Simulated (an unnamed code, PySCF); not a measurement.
Gas-phase reaction in SMILES: FS(F)(F)(F)(F)F [hexafluoro-λ6-sulfane] + 4 [H][H] (H2) → 6 F (HF) + S (H2S)
Each molecule is optimised on its own at B3LYP-D3(BJ)/def2-TZVP (unnamed code). Frequencies are from the unnamed code or PySCF.

Wanted: energy of full hydrogenation (enthalpy at 298 K, with B3LYP-D3(BJ) rigid-rotor harmonic-oscillator terms), in kcal/mol. Valence correlation only, unless marked. Spin-orbit coupling is left out. Non-relativistic. CBS marks a two-point X^-3 extrapolation of the correlation energy; Hartree-Fock from the larger set. The bracket is a focal-point correction in the basis named.

From measured enthalpies of formation at 298 K: -104.3 kcal/mol (FS(F)(F)(F)(F)F -291.7, CRC Handbook; [H][H] (H2) 0.0, ATcT 1.112; F (HF) -65.2, ATcT 1.112; S (H2S) -4.9, G2/97 table). It holds spin-orbit effects, which the calculations lack, and core correlation, which the frozen-core levels lack. This is an older compilation, not checked against later work.

```csv
level,program,energy of full hydrogenation (kcal/mol),error against measurement
HF/cc-pV(Q+d)Z,unnamed code,-126.7,-22.4
PBE0-D3(BJ)/def2-TZVPD,unnamed code + dftd3,-97.8,6.5
CAM-B3LYP/def2-TZVPD,unnamed code,-99.0,5.3
B2GP-PLYP-D4/def2-TZVPD,unnamed code + dftd4,-102.3,2.0
B2PLYP-D3(BJ)/def2-TZVPD,unnamed code + dftd3,-102.7,1.6
RPA@PBE/cc-pV(Q+d)Z,unnamed code,-103.9,0.4
RI-MP2/aug-cc-pV(T+d)Z,unnamed code,-106.6,-2.3
CCSD/cc-pV(T+d)Z,unnamed code,-111.2,-6.9
"RI-MP2/CBS(cc-pV(T+d)Z,cc-pV(Q+d)Z)+[CCSD(T)-MP2]/cc-pV(D+d)Z",unnamed code,-105.9,-1.6
"RI-MP2/CBS(cc-pV(T+d)Z,cc-pV(Q+d)Z)+[CCSD(T)-MP2]/cc-pV(T+d)Z",unnamed code,-106.1,-1.8
```
